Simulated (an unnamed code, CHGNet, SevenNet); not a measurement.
**HgI (I4/mmm, No. 139): properties by level of theory**

| level (code) | lattice parameter a (Å) | lattice parameter c (Å) |
|---|---|---|
| CHGNet 0.3.0 (CHGNet) | 5.348 | … |
| SevenNet-l3i5 (SevenNet) | … | 11.839 |
| PBE-D3(BJ) (unnamed code) | 4.864 | 11.779 |
| HSE06 (unnamed code) | … | 11.737 |

**Question.** Complete the blanks.

**Answer.** 
- CHGNet 0.3.0 (CHGNet), lattice parameter c (Å): 12.304
- SevenNet-l3i5 (SevenNet), lattice parameter a (Å): 5.251
- HSE06 (unnamed code), lattice parameter a (Å): 5.239

The unnamed code's density-functional and Hartree–Fock values are scalar-relativistic unless marked +SOC, with PAW data made under PBE.

Static lattice: no zero-point or thermal effects.
